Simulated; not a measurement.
## Worked example: the barrier

An elementary step of C₂H₄Cl₂, singlet (C₂H₄Cl₂ (ClCCCl) → C₂H₃Cl (C=CCl) + HCl; bonds formed: Cl1–H8; bonds broken: Cl1–C2, C5–H8). “Start” is the structure reached by relaxing down from the saddle towards the reactants; PBE0-D4/def2-TZVP structures. The saddle:

| atom | x (Å) | y (Å) | z (Å) |
| --- | --- | --- | --- |
| Cl1 | -2.1453 | 0.4772 | -0.4701 |
| C2 | 0.0168 | -0.6964 | -0.3392 |
| H3 | 0.1067 | -0.6718 | -1.4167 |
| H4 | -0.4905 | -1.5399 | 0.1089 |
| C5 | 0.6230 | 0.2572 | 0.4701 |
| Cl6 | 1.7066 | 1.4249 | -0.2104 |
| H7 | 0.7727 | 0.0643 | 1.5257 |
| H8 | -0.5900 | 0.6845 | 0.3317 |

Program: an electronic-structure code. Basis: def2-TZVPP and def2-QZVPP. Cores are frozen in the correlated methods.

Energies in eV:

| quantity | saddle | start |
| --- | --- | --- |
| Hartree–Fock, triple zeta (X = 3) | -27129.80126 | -27132.98563 |
| Hartree–Fock, quadruple zeta (X = 4) | -27130.61147 | -27133.78101 |
| MP2 correlation, X = 3 | -19.95944 | -19.77266 |
| MP2 correlation, X = 4 | -21.65884 | -21.45218 |
| CCSD(T) correlation, X = 3 | -22.29050 | -22.03059 |

Task: Work out the barrier at the basis limit: extrapolate Hartree–Fock as E(X) = E∞ + A exp(−7.88 √X) and the MP2 correlation as E(X) = E∞ + B X^−2.97 (the exponents that Neese and Valeev fitted for def2-TZVPP and QZVPP), then add CCSD(T) − MP2 in triple zeta.

Result: Each step is linear, so take the differences first (saddle − start): Hartree–Fock 3.18437 (X = 3) and 3.16954 (X = 4); MP2 correlation -0.18678 and -0.20666; CCSD(T) correlation -0.25991.
Two points give E∞ = E(4) + w [E(4) − E(3)], with w = 1/(exp(7.88 (2 − √3)) − 1) = 0.1377 for Hartree–Fock and w = 1/((4/3)^2.97 − 1) = 0.7407 for the correlation.
Hartree–Fock: 3.16954 + 0.1377 × (-0.01483) = 3.1675 eV.
MP2 correlation: -0.20666 + 0.7407 × (-0.01988) = -0.2214 eV.
CCSD(T) − MP2: -0.25991 − (-0.18678) = -0.0731 eV.
Sum: 3.1675 + (-0.2214) + (-0.0731) = 2.8730 eV, or 66.25 kcal/mol. Plain CCSD(T) in triple zeta gives 2.9245 eV, so the larger basis shifts the result by -0.0515 eV.

No T1 diagnostic of these runs exceeds 0.023.

For scale, one of the runs: CCSD(T)/def2-TZVPP, 202 basis functions, launched by `dft run in.yaml --threads 4 --pin off --events-out ev --progress --plain --max-ram 9574MiB`. Time: 36 s of wall clock on 4 CPU threads of a Oxide Virtual Turin-like; the host was shared. Peak host memory: 2.4 GiB.
